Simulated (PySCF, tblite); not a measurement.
# C4H7OP: tautomers, NMR shifts, electronic excitations

What do calculations give for the tautomers, NMR shifts, electronic excitations of C4H7OP (`CC#C[P@@H](C)=O`)?

Computed with tblite 0.8.0 and PySCF 2.14.0 and routines of our own; the level stands in each step. Atoms count from 0.

## (1) The system as given

13 atoms, charge 0, multiplicity 1; geometry from: start built from the parent or by distance geometry.

## (2) Optimising the geometry with GFN2-xTB

Job settings and geometry (Å):

```
{"job": {"kind": "relax", "xc": "GFN2-xTB", "basis": "xTB"}, "charge": 0, "multiplicity": 1}
C      2.945100     0.285900    -0.049200
C      1.505300    -0.081500     0.105300
C      0.371400    -0.394100     0.278200
P     -1.358000    -0.799800     0.495900
C     -2.366500     0.505500    -0.188700
O     -1.606800    -2.129700    -0.158400
H      3.511900    -0.055100     0.831000
H      3.264400    -0.125600    -0.985400
H      3.070100     1.388800    -0.066800
H     -1.668500    -0.887000     1.888300
H     -2.444800     1.328100     0.535400
H     -1.869000     0.850000    -1.147100
H     -3.363300     0.115500    -0.452500
```

Command:

```console
> OMP_NUM_THREADS=1 python redox_run.py task.json out
```

One launch serves the whole session: the jobs run in the order shown.

The log of the run:

```text
step      E/eV     max force
  0    -508.44900    3.461
  1    -508.44789    5.773
  2    -508.65552    1.344
  3    -508.68037    1.477
  4    -508.71419    0.759
  5    -508.75442    0.318
  6    -508.75994    0.184
  7    -508.76541    0.146
  8    -508.76835    0.167
  9    -508.77125    0.146
 10    -508.77331    0.107
 11    -508.77501    0.109
 12    -508.77597    0.087
 13    -508.77652    0.049
 14    -508.77688    0.042
 15    -508.77718    0.056
 16    -508.77748    0.051
 17    -508.77782    0.058
 18    -508.77825    0.069
 19    -508.77884    0.071
 20    -508.77962    0.085
 21    -508.78057    0.087
 22    -508.78157    0.089
 23    -508.78242    0.062
 24    -508.78308    0.059
 25    -508.78379    0.075
 26    -508.78491    0.081
 27    -508.78663    0.106
 28    -508.78854    0.102
 29    -508.78992    0.126
 30    -508.79094    0.109
 31    -508.79184    0.112
 32    -508.79297    0.074
 33    -508.79399    0.062
 34    -508.79433    0.057
 35    -508.79472    0.051
 36    -508.79518    0.046
 37    -508.79569    0.033
 38    -508.79594    0.028
 39    -508.79605    0.027
 40    -508.79619    0.029
 41    -508.79641    0.033
 42    -508.79676    0.038
 43    -508.79719    0.036
 44    -508.79751    0.037
 45    -508.79769    0.031
 46    -508.79787    0.035
 47    -508.79804    0.022
 48    -508.79815    0.020
 49    -508.79821    0.020
 50    -508.79827    0.019
 51    -508.79837    0.024
 52    -508.79854    0.033
 53    -508.79871    0.035
 54    -508.79883    0.029
 55    -508.79891    0.022
 56    -508.79900    0.021
 57    -508.79912    0.017
 58    -508.79922    0.016
 59    -508.79927    0.013
 60    -508.79929    0.011
 61    -508.79930    0.008
```

Relaxation path: (not every step is listed) (the energy doesn't fall at every step)

| step | energy from step 0 (eV) | largest force (eV/Å) |
| --- | --- | --- |
| 0 | 0.0000 | 3.4608 |
| 1 | 0.0011 | 5.7728 |
| 2 | -0.2065 | 1.3441 |
| 3 | -0.2314 | 1.4768 |
| 4 | -0.2652 | 0.7593 |
| 5 | -0.3054 | 0.3178 |
| 6 | -0.3109 | 0.1843 |
| 7 | -0.3164 | 0.1463 |
| 8 | -0.3193 | 0.1671 |
| 12 | -0.3270 | 0.0874 |
| 16 | -0.3285 | 0.0507 |
| 20 | -0.3306 | 0.0845 |
| 24 | -0.3341 | 0.0594 |
| 28 | -0.3395 | 0.1019 |
| 32 | -0.3440 | 0.0741 |
| 36 | -0.3462 | 0.0461 |
| 40 | -0.3472 | 0.0287 |
| 44 | -0.3485 | 0.0372 |
| 48 | -0.3492 | 0.0199 |
| 52 | -0.3495 | 0.0328 |
| 56 | -0.3500 | 0.0209 |
| 57 | -0.3501 | 0.0166 |
| 58 | -0.3502 | 0.0160 |
| 59 | -0.3503 | 0.0135 |
| 60 | -0.3503 | 0.0109 |
| 61 | -0.3503 | 0.0083 |

Close pairs (by a distance rule), those that changed most:

| bond | before (Å) | after (Å) | change (Å) |
| --- | --- | --- | --- |
| C0–C1 | 1.494 | 1.442 | -0.052 |
| C4–H11 | 1.133 | 1.090 | -0.044 |
| P3–O5 | 1.503 | 1.463 | -0.040 |
| P3–C4 | 1.786 | 1.822 | +0.036 |
| P3–H9 | 1.429 | 1.394 | -0.035 |
| C2–P3 | 1.790 | 1.763 | -0.026 |
| C0–H8 | 1.110 | 1.090 | -0.020 |
| C0–H7 | 1.071 | 1.090 | +0.018 |

The next job starts from the end point, and lists it.

## (3) Infrared spectrum with GFN2-xTB

Job settings and geometry (Å):

```
{"job": {"kind": "ir", "xc": "GFN2-xTB", "basis": "xTB"}, "charge": 0, "multiplicity": 1}
C      2.884905     0.314121     0.013858
C      1.500208    -0.062265     0.156131
C      0.338328    -0.351836     0.285963
P     -1.336940    -0.890932     0.394334
C     -2.334271     0.512752    -0.199901
O     -1.619280    -2.163744    -0.268622
H      3.460738    -0.064002     0.857943
H      3.286471    -0.108826    -0.906406
H      2.976385     1.399389    -0.021290
H     -1.549725    -0.908171     1.771652
H     -2.085678     1.429494     0.324998
H     -2.144670     0.627963    -1.266867
H     -3.385247     0.267030    -0.055839
```

The log of the run:

```text
mode    cm-1     km/mol
  1     -16.8      0.38
  2      82.0      4.50
  3     105.2      2.20
  4     172.9      0.72
  5     250.5      0.99
  6     282.8      3.91
  7     297.7      2.52
  8     347.8     18.26
  9     403.9     15.18
 10     550.1     39.46
 11     733.8     16.50
 12     777.3     96.65
 13     832.1     43.32
 14     925.3    183.07
 15     963.8     35.91
 16    1013.3      8.43
 17    1016.3      7.46
 18    1109.3      4.16
 19    1273.2    231.24
 20    1313.9     77.31
 21    1380.4      5.14
 22    1418.1      1.50
 23    1429.7      3.74
 24    1439.9      7.86
 25    1441.2      9.55
 26    2297.5    227.22
 27    2330.1    194.05
 28    2996.6      3.51
 29    3004.9      4.72
 30    3008.1     13.78
 31    3010.1     11.42
 32    3015.2     13.14
 33    3044.4      9.65
ZPE 252.915  H(298)-E 277.828  G(298)-E 166.000 kJ/mol  S 375.07 J/(mol K)
```

The strongest bands and the atoms that carry them (share of the mass-weighted mode):

| cm⁻¹ | km/mol | atoms |
| --- | --- | --- |
| 550 | 39.5 | P3 40 %, C0 25 % |
| 777 | 96.7 | H11 26 %, P3 24 %, C4 23 %, H9 11 % |
| 832 | 43.3 | H10 32 %, H12 23 %, C4 19 % |
| 925 | 183.1 | H9 61 % |
| 1273 | 231.2 | O5 51 %, P3 30 % |
| 1314 | 77.3 | H11 22 %, H12 21 %, H10 21 %, C4 18 % |
| 2298 | 227.2 | H9 97 % |
| 2330 | 194.1 | C1 53 %, C2 46 % |

## (4) Optimising the geometry at PBE0-D3(BJ)/def2-SVP

The job, as its differences from that of step 3:

```diff
@@ -1,2 +1,2 @@
-{"job": {"kind": "ir", "xc": "GFN2-xTB", "basis": "xTB"}, "charge": 0, "multiplicity": 1}
+{"job": {"xc": "PBE0", "basis": "def2-SVP", "d3": "d3bj", "grid": 1, "kind": "geom"}, "charge": 0, "multiplicity": 1}
 C      2.884905     0.314121     0.013858
```

The log of the run:

```text
step   0  E = -572.49007968  max force = 0.033308
step   1  E = -572.49287757  max force = 0.002547
step   2  E = -572.49292339  max force = 0.000941
step   3  E = -572.49293214  max force = 0.000320
optimisation converged
```

Run time: 19 s. Hardware: 1 thread of Arm Neoverse V2, shared host.

Relaxation path:

| step | energy from step 0 (eV) | largest force component (eV/Å) |
| --- | --- | --- |
| 0 | 0.0000 | 1.7128 |
| 1 | -0.0761 | 0.1310 |
| 2 | -0.0774 | 0.0484 |
| 3 | -0.0776 | 0.0165 |

Distances of close pairs at the start and the end, largest changes first:

| bond | before (Å) | after (Å) | change (Å) |
| --- | --- | --- | --- |
| P3–H9 | 1.394 | 1.426 | +0.032 |
| P3–O5 | 1.463 | 1.491 | +0.028 |
| C4–H10 | 1.085 | 1.099 | +0.014 |
| C1–C2 | 1.204 | 1.217 | +0.012 |
| C0–H7 | 1.090 | 1.101 | +0.011 |
| C0–H6 | 1.090 | 1.101 | +0.011 |
| P3–C4 | 1.822 | 1.810 | -0.011 |
| C0–H8 | 1.090 | 1.101 | +0.011 |

The end geometry stands in the next job.

| at the end point | value |
| --- | --- |
| point group (found at 0.08 Å tolerance) | C1 |
| rotational constants (GHz, main isotopes) | 6.394, 1.387, 1.210 |
| dipole moment (D) | 4.68 |

## (5) Harmonic vibrations (C₄H₇OP): PBE0-D3(BJ)/def2-SVP

Job settings and geometry (Å):

```
{"job": {"xc": "PBE0", "basis": "def2-SVP", "d3": "d3bj", "grid": 2, "kind": "hessian"}, "charge": 0, "multiplicity": 1}
C      2.888009     0.302402     0.038788
C      1.488903    -0.053847     0.166120
C      0.314614    -0.354103     0.271403
P     -1.363308    -0.906234     0.358524
C     -2.323058     0.522688    -0.202252
O     -1.658282    -2.189195    -0.341191
H      3.469108    -0.081861     0.891106
H      3.313343    -0.123161    -0.883146
H      3.015760     1.395067     0.001817
H     -1.579654    -0.906939     1.768068
H     -2.062420     1.425869     0.367961
H     -2.113995     0.682223    -1.269613
H     -3.391433     0.293211    -0.079843
```

The log of the run:

```text
coarse grid: 11400 points
cycle   1  E = -572.2313096227  dE =  8.164e-01  |g| = 9.235e-01  |ddm| = 4.047e+00
cycle   2  E = -571.3574797488  dE =  8.738e-01  |g| = 2.176e+00  |ddm| = 5.233e+00
cycle   3  E = -572.4023839836  dE = -1.045e+00  |g| = 2.159e-01  |ddm| = 4.335e+00
cycle   4  E = -572.4123009451  dE = -9.917e-03  |g| = 1.120e-01  |ddm| = 3.919e-01
cycle   5  E = -572.4145558880  dE = -2.255e-03  |g| = 6.160e-02  |ddm| = 1.320e-01
cycle   6  E = -572.4155277416  dE = -9.719e-04  |g| = 7.344e-03  |ddm| = 5.434e-02
cycle   7  E = -572.4155411408  dE = -1.340e-05  |g| = 2.269e-03  |ddm| = 1.083e-02
cycle   8  E = -572.4155424784  dE = -1.338e-06  |g| = 4.617e-04  |ddm| = 2.915e-03
final grid: 105576 points
cycle   9  E = -572.4929104136  dE = -1.491e-05  |g| = 8.663e-03  |ddm| = 3.166e-02
cycle  10  E = -572.4928849942  dE =  2.542e-05  |g| = 1.394e-02  |ddm| = 2.681e-02
cycle  11  E = -572.4929271803  dE = -4.219e-05  |g| = 2.295e-03  |ddm| = 1.961e-02
cycle  12  E = -572.4929283130  dE = -1.133e-06  |g| = 1.108e-04  |ddm| = 2.776e-03
cycle  13  E = -572.4929283154  dE = -2.455e-09  |g| = 6.428e-05  |ddm| = 2.024e-04
cycle  14  E = -572.4929283163  dE = -9.099e-10  |g| = 3.012e-05  |ddm| = 8.678e-05
cycle  15  E = -572.4929283165  dE = -2.096e-10  |g| = 1.173e-05  |ddm| = 3.283e-05
cycle  16  E = -572.4929283166  dE = -2.888e-11  |g| = 1.129e-06  |ddm| = 1.334e-05
converged SCF energy = -572.4929283166

mode    cm-1
  1     -28.0
  2      89.5
  3     111.0
  4     196.3
  5     262.0
  6     310.3
  7     342.3
  8     435.4
  9     467.3
 10     535.7
 11     726.8
 12     826.3
 13     857.8
 14     994.3
 15    1024.6
 16    1027.6
 17    1034.4
 18    1090.1
 19    1261.8
 20    1298.7
 21    1384.1
 22    1418.4
 23    1427.9
 24    1436.8
 25    1437.5
 26    2329.9
 27    2397.3
 28    3057.6
 29    3068.4
 30    3155.0
 31    3155.1
 32    3189.3
 33    3192.6
ZPE 260.606  H(298)-E 284.561  G(298)-E 175.083 kJ/mol  S 367.19 J/(mol K)
```

It took 4.5 min on 1 thread of Arm Neoverse V2, shared host; peak memory 1.8 GiB.

Zero-point energy 260.61 kJ/mol (xTB gave 252.91). The log holds an imaginary mode, so this geometry is no minimum and the value is not that of one.

## (6) Single point (C₄H₇OP): M06-2X/def2-TZVP

Geometry: PBE0-D3(BJ)/def2-SVP.

The job, as its differences from that of step 5:

```diff
@@ -1,2 +1,2 @@
-{"job": {"xc": "PBE0", "basis": "def2-SVP", "d3": "d3bj", "grid": 2, "kind": "hessian"}, "charge": 0, "multiplicity": 1}
+{"job": {"kind": "sp", "xc": "M06-2X", "basis": "def2-TZVP", "grid": 3}, "charge": 0, "multiplicity": 1}
 C      2.888009     0.302402     0.038788
```

The log of the run:

```text
coarse grid: 49616 points
cycle   1  E = -573.0052458001  dE =  9.972e-01  |g| = 8.675e-01  |ddm| = 3.354e+00
cycle   2  E = -572.7547657499  dE =  2.505e-01  |g| = 1.454e+00  |ddm| = 5.881e+00
cycle   3  E = -573.1601882432  dE = -4.054e-01  |g| = 1.197e-01  |ddm| = 4.687e+00
cycle   4  E = -573.1625751717  dE = -2.387e-03  |g| = 6.554e-02  |ddm| = 1.617e-01
cycle   5  E = -573.1634155025  dE = -8.403e-04  |g| = 2.860e-02  |ddm| = 8.991e-02
cycle   6  E = -573.1636073318  dE = -1.918e-04  |g| = 4.441e-03  |ddm| = 3.142e-02
cycle   7  E = -573.1636130923  dE = -5.760e-06  |g| = 1.033e-03  |ddm| = 1.141e-02
final grid: 158392 points
cycle   8  E = -573.1642801297  dE = -9.727e-06  |g| = 1.948e-03  |ddm| = 5.617e-02
cycle   9  E = -573.1642802282  dE = -9.850e-08  |g| = 1.804e-03  |ddm| = 5.951e-03
cycle  10  E = -573.1642808704  dE = -6.422e-07  |g| = 5.495e-04  |ddm| = 3.828e-03
cycle  11  E = -573.1642809350  dE = -6.460e-08  |g| = 1.963e-04  |ddm| = 7.361e-04
cycle  12  E = -573.1642809443  dE = -9.279e-09  |g| = 6.214e-05  |ddm| = 2.190e-04
converged SCF energy = -573.1642809443
```

Run time: 26 s. Hardware: 1 thread of Arm Neoverse V2, shared host; peak memory 0.74 GiB.

## (7) Single point (C₄H₇OP): M06-2X/def2-TZVP in methanol

Geometry: PBE0-D3(BJ)/def2-SVP.

The job, as its differences from that of step 6:

```diff
@@ -1,2 +1,2 @@
-{"job": {"kind": "sp", "xc": "M06-2X", "basis": "def2-TZVP", "grid": 3}, "charge": 0, "multiplicity": 1}
+{"job": {"kind": "sp", "xc": "M06-2X", "basis": "def2-TZVP", "grid": 3, "solvent": "methanol"}, "charge": 0, "multiplicity": 1}
 C      2.888009     0.302402     0.038788
```

The log of the run:

```text
final grid: 158392 points
cycle   1  E = -573.1815422130  dE = -2.384e-03  |g| = 5.592e-02  |ddm| = 3.580e-01
cycle   2  E = -573.1811993061  dE =  3.429e-04  |g| = 7.564e-02  |ddm| = 6.610e-01
cycle   3  E = -573.1821989600  dE = -9.997e-04  |g| = 4.449e-03  |ddm| = 1.980e-01
cycle   4  E = -573.1822063354  dE = -7.375e-06  |g| = 1.738e-03  |ddm| = 6.546e-02
cycle   5  E = -573.1822072895  dE = -9.541e-07  |g| = 7.484e-04  |ddm| = 2.075e-02
cycle   6  E = -573.1822074134  dE = -1.239e-07  |g| = 2.990e-04  |ddm| = 4.047e-03
cycle   7  E = -573.1822074340  dE = -2.060e-08  |g| = 6.529e-05  |ddm| = 4.833e-04
cycle   8  E = -573.1822074353  dE = -1.236e-09  |g| = 1.515e-05  |ddm| = 1.632e-04
converged SCF energy = -573.1822074353
```

It took 26 s on 1 thread of Arm Neoverse V2, shared host; peak memory 0.79 GiB.

## (8) Geometry optimisation with GFN2-xTB

This step treats C4H7OP, `CC#CP(C)O`.

Job settings and geometry (Å):

```
{"job": {"kind": "relax", "xc": "GFN2-xTB", "basis": "xTB"}, "charge": 0, "multiplicity": 1}
C      2.779700    -0.312100     0.512100
C      1.342500     0.086700     0.450300
C      0.212300     0.382600     0.439600
P     -1.573000     0.891800     0.351500
C     -2.301900    -0.722200    -0.169300
O     -1.559400     1.647500    -1.059400
H      2.888000    -1.355600     0.246100
H      3.362500     0.298000    -0.183200
H      3.186600    -0.159100     1.517100
H     -3.363200    -0.584800    -0.430000
H     -2.244000    -1.468100     0.610600
H     -1.793200    -1.120900    -1.062100
H     -0.945600     2.417100    -0.995400
```

The log of the run:

```text
step      E/eV     max force
  0    -507.99345    5.534
  1    -507.60864   10.331
  2    -508.19857    1.441
  3    -508.21916    0.639
  4    -508.22921    0.443
  5    -508.25454    0.373
  6    -508.25981    0.300
  7    -508.26907    0.175
  8    -508.27127    0.181
  9    -508.27462    0.141
 10    -508.27704    0.126
 11    -508.27961    0.127
 12    -508.28152    0.106
 13    -508.28309    0.108
 14    -508.28482    0.110
 15    -508.28732    0.156
 16    -508.29031    0.168
 17    -508.29265    0.134
 18    -508.29416    0.114
 19    -508.29541    0.098
 20    -508.29667    0.097
 21    -508.29752    0.137
 22    -508.29793    0.138
 23    -508.29842    0.060
 24    -508.29886    0.069
 25    -508.29948    0.089
 26    -508.30021    0.085
 27    -508.30079    0.058
 28    -508.30109    0.045
 29    -508.30127    0.049
 30    -508.30155    0.050
 31    -508.30190    0.046
 32    -508.30221    0.044
 33    -508.30246    0.039
 34    -508.30269    0.071
 35    -508.30295    0.043
 36    -508.30323    0.043
 37    -508.30338    0.030
 38    -508.30350    0.029
 39    -508.30369    0.032
 40    -508.30397    0.047
 41    -508.30430    0.049
 42    -508.30457    0.043
 43    -508.30478    0.044
 44    -508.30503    0.039
 45    -508.30539    0.054
 46    -508.30576    0.055
 47    -508.30601    0.030
 48    -508.30615    0.026
 49    -508.30627    0.023
 50    -508.30640    0.032
 51    -508.30651    0.024
 52    -508.30655    0.021
 53    -508.30658    0.017
 54    -508.30661    0.020
 55    -508.30668    0.031
 56    -508.30675    0.031
 57    -508.30682    0.017
 58    -508.30686    0.018
 59    -508.30690    0.020
 60    -508.30698    0.034
 61    -508.30707    0.042
 62    -508.30717    0.031
 63    -508.30723    0.021
 64    -508.30728    0.020
 65    -508.30733    0.024
 66    -508.30739    0.028
 67    -508.30744    0.017
 68    -508.30746    0.018
 69    -508.30749    0.018
 70    -508.30754    0.025
 71    -508.30760    0.031
 72    -508.30766    0.023
 73    -508.30770    0.011
 74    -508.30772    0.009
```

Relaxation path: (not every step is listed) (the energy doesn't fall at every step)

| step | energy from step 0 (eV) | largest force (eV/Å) |
| --- | --- | --- |
| 0 | 0.0000 | 5.5336 |
| 1 | 0.3848 | 10.3307 |
| 2 | -0.2051 | 1.4409 |
| 3 | -0.2257 | 0.6389 |
| 4 | -0.2358 | 0.4427 |
| 5 | -0.2611 | 0.3733 |
| 6 | -0.2664 | 0.3000 |
| 7 | -0.2756 | 0.1750 |
| 8 | -0.2778 | 0.1805 |
| 14 | -0.2914 | 0.1095 |
| 20 | -0.3032 | 0.0967 |
| 26 | -0.3068 | 0.0849 |
| 32 | -0.3088 | 0.0444 |
| 38 | -0.3100 | 0.0293 |
| 44 | -0.3116 | 0.0394 |
| 50 | -0.3130 | 0.0317 |
| 56 | -0.3133 | 0.0309 |
| 62 | -0.3137 | 0.0306 |
| 68 | -0.3140 | 0.0180 |
| 69 | -0.3140 | 0.0184 |
| 70 | -0.3141 | 0.0248 |
| 71 | -0.3141 | 0.0309 |
| 72 | -0.3142 | 0.0231 |
| 73 | -0.3143 | 0.0110 |
| 74 | -0.3143 | 0.0085 |

Distances of close pairs at the start and the end, largest changes first:

| bond | before (Å) | after (Å) | change (Å) |
| --- | --- | --- | --- |
| C2–P3 | 1.859 | 1.782 | -0.077 |
| P3–O5 | 1.601 | 1.659 | +0.058 |
| C0–C1 | 1.493 | 1.446 | -0.047 |
| C1–C2 | 1.168 | 1.205 | +0.037 |
| O5–H12 | 0.986 | 0.957 | -0.029 |
| C4–H11 | 1.102 | 1.089 | -0.013 |
| C4–H9 | 1.101 | 1.089 | -0.012 |
| C0–H6 | 1.082 | 1.090 | +0.008 |

The final coordinates are the input of the step that follows.

## (9) Vibrational analysis with GFN2-xTB

Job settings and geometry (Å):

```
{"job": {"kind": "ir", "xc": "GFN2-xTB", "basis": "xTB"}, "charge": 0, "multiplicity": 1}
C      2.774213    -0.363045     0.550258
C      1.385716     0.032133     0.471680
C      0.219857     0.322012     0.378410
P     -1.464561     0.903348     0.367263
C     -2.231480    -0.690816    -0.175209
O     -1.510864     1.617741    -1.129256
H      2.881709    -1.417262     0.294077
H      3.368383     0.232715    -0.142608
H      3.146441    -0.203843     1.562267
H     -3.302392    -0.549754    -0.317211
H     -2.070329    -1.449551     0.588286
H     -1.778828    -1.003512    -1.115574
H     -1.426640     2.570805    -1.104539
```

The log of the run:

```text
mode    cm-1     km/mol
  1      17.9      0.01
  2      86.0      1.00
  3     103.0      1.28
  4     174.9      1.56
  5     234.7     63.92
  6     266.9     28.74
  7     275.6      3.25
  8     297.5     17.78
  9     347.5      4.46
 10     388.1      2.13
 11     560.7     40.22
 12     723.6     34.81
 13     753.8    175.12
 14     860.8     25.37
 15     881.9     34.20
 16     991.7    162.36
 17    1016.8      6.41
 18    1020.0      4.77
 19    1091.5      0.08
 20    1310.8      1.62
 21    1384.4      1.31
 22    1434.8      2.44
 23    1445.7      2.53
 24    1451.5      5.80
 25    1452.6      5.23
 26    2318.0    128.61
 27    2998.6     21.54
 28    3000.9     23.17
 29    3001.4      0.78
 30    3006.3     23.35
 31    3007.7     23.86
 32    3021.2     13.67
 33    3622.8     27.60
ZPE 254.504  H(298)-E 280.705  G(298)-E 166.709 kJ/mol  S 382.34 J/(mol K)
```

The strongest bands and the atoms that carry them (share of the mass-weighted mode):

| cm⁻¹ | km/mol | atoms |
| --- | --- | --- |
| 235 | 63.9 | H12 44 %, O5 21 % |
| 267 | 28.7 | C1 41 %, H12 25 % |
| 561 | 40.2 | P3 50 %, C0 21 %, C2 10 % |
| 724 | 34.8 | C4 50 %, P3 29 %, H10 10 % |
| 754 | 175.1 | O5 57 %, P3 29 % |
| 882 | 34.2 | H9 39 %, H11 28 %, C4 17 % |
| 992 | 162.4 | H12 73 % |
| 2318 | 128.6 | C1 54 %, C2 45 % |

## (10) Optimising the geometry at PBE0-D3(BJ)/def2-SVP

This step treats C4H7OP, `CC#CP(C)O`.

The job, as its differences from that of step 9:

```diff
@@ -1,2 +1,2 @@
-{"job": {"kind": "ir", "xc": "GFN2-xTB", "basis": "xTB"}, "charge": 0, "multiplicity": 1}
+{"job": {"xc": "PBE0", "basis": "def2-SVP", "d3": "d3bj", "grid": 1, "kind": "geom"}, "charge": 0, "multiplicity": 1}
 C      2.774213    -0.363045     0.550258
```

The log of the run:

```text
step   0  E = -572.49459567  max force = 0.026428
step   1  E = -572.49681563  max force = 0.001766
step   2  E = -572.49692529  max force = 0.001815
step   3  E = -572.49695297  max force = 0.000355
step   4  E = -572.49695795  max force = 0.000196
optimisation converged
```

It took 26 s on 1 thread of Arm Neoverse V2, shared host.

Relaxation path:

| step | energy from step 0 (eV) | largest force component (eV/Å) |
| --- | --- | --- |
| 0 | 0.0000 | 1.3590 |
| 1 | -0.0604 | 0.0908 |
| 2 | -0.0634 | 0.0933 |
| 3 | -0.0641 | 0.0183 |
| 4 | -0.0643 | 0.0101 |

Distances of close pairs at the start and the end, largest changes first:

| bond | before (Å) | after (Å) | change (Å) |
| --- | --- | --- | --- |
| P3–C4 | 1.850 | 1.835 | -0.015 |
| P3–O5 | 1.659 | 1.673 | +0.014 |
| C1–C2 | 1.205 | 1.219 | +0.014 |
| C4–H10 | 1.088 | 1.100 | +0.011 |
| C0–H8 | 1.090 | 1.101 | +0.011 |
| C0–H7 | 1.090 | 1.101 | +0.011 |
| C0–H6 | 1.090 | 1.101 | +0.011 |
| C4–H11 | 1.089 | 1.100 | +0.010 |

The final coordinates are the input of the step that follows.

| at the end point | value |
| --- | --- |
| point group (found at 0.08 Å tolerance) | C1 |
| rotational constants (GHz, main isotopes) | 6.085, 1.388, 1.240 |
| dipole moment (D) | 1.10 |

(Continued in part 2 of 4.)
